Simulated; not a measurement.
A nudged elastic band was laid between two geometries of CH₆OSi (9 atoms, charge 0, multiplicity 1).

The calculation used an electronic-structure code, RKS B3LYP-D4/def2-SVP.

```json
{"movable images": "5", "climbing image": "yes", "spring": "5.0 eV/Å²", "optimiser": "quadratic models (default)", "start path": "through a guess of the saddle point", "force threshold": "0.05 eV/Å", "iteration limit": "60", "end points": "relaxed"}
```

First end point:

```xyz
9
Properties=species:S:1:pos:R:3
Si 0.237 -0.083 0.203
H 0.424 0.083 1.678
H 1.526 0.146 -0.499
H -0.780 0.919 -0.248
O -0.248 -1.631 -0.175
C -1.447 -2.216 0.274
H -1.461 -2.336 1.375
H -2.335 -1.622 -0.016
H -1.543 -3.216 -0.179
```

Last end point:

```xyz
9
Properties=species:S:1:pos:R:3
Si -0.872 0.257 0.662
H 1.909 -0.026 0.960
H 1.976 0.142 0.218
H -0.412 1.120 -0.523
O -1.192 -1.101 -0.266
C -1.662 -2.330 0.245
H -1.827 -2.297 1.340
H -2.614 -2.594 -0.245
H -0.932 -3.127 0.025
```

Q: Which bonds break or form, and what moves?

A: Bonds broken: Si1–H2, Si1–H3. Bonds formed: H2–H3. CH6OSi becomes CH4OSi + H2.

Q: What energy profile does the band end with?

A: The forces met the threshold. The highest image is number 4 of 0 to 6, 274.8 kJ/mol above the first end and 86.1 kJ/mol above the last; the last end lies 188.7 kJ/mol above the first. The profile has 2 maxima (images 1, 4) with wells between them (image 2): this band takes more than one step, which may be the mechanism or a detour left from its start path. Neighbouring images differ by up to 2.8 eV, so the band resolves the path poorly. A vibrational analysis at the climbing image gives one clearly imaginary mode, 1273i cm⁻¹: a first-order saddle point. The orbitals stay closed-shell, which can raise the energy where a bond breaks towards radicals; this wasn't checked here.

```
image  path coordinate (Å)  energy (kJ/mol)  Si1–H2 (Å)  Si1–H3 (Å)  H2–H3 (Å)
    0                 0.00              0.0        1.50        1.49       2.44
    1                 1.18              4.5        1.50        1.49       2.44
    2                 2.36              0.3        1.50        1.50       2.42
    3                 3.54              4.9        1.49        1.49       2.37
    4                 4.72            274.8        1.52        1.73       1.21
    5                 5.46            193.3        2.22        2.34       0.77
    6                 6.21            188.7        2.81        2.88       0.76
```

Q: What is the geometry of the highest image?

A: 
```xyz
9
Properties=species:S:1:pos:R:3
Si -0.218 0.100 0.543
H 1.192 -0.220 1.027
H 1.361 0.013 -0.151
H -0.195 1.326 -0.296
O -1.011 -1.111 -0.293
C -1.569 -2.271 0.285
H -1.835 -2.131 1.350
H -2.484 -2.540 -0.268
H -0.868 -3.123 0.218
```

The run took 5.1 min on 1 thread of Arm Neoverse V1 (shared host), peak memory 0.14 GiB.
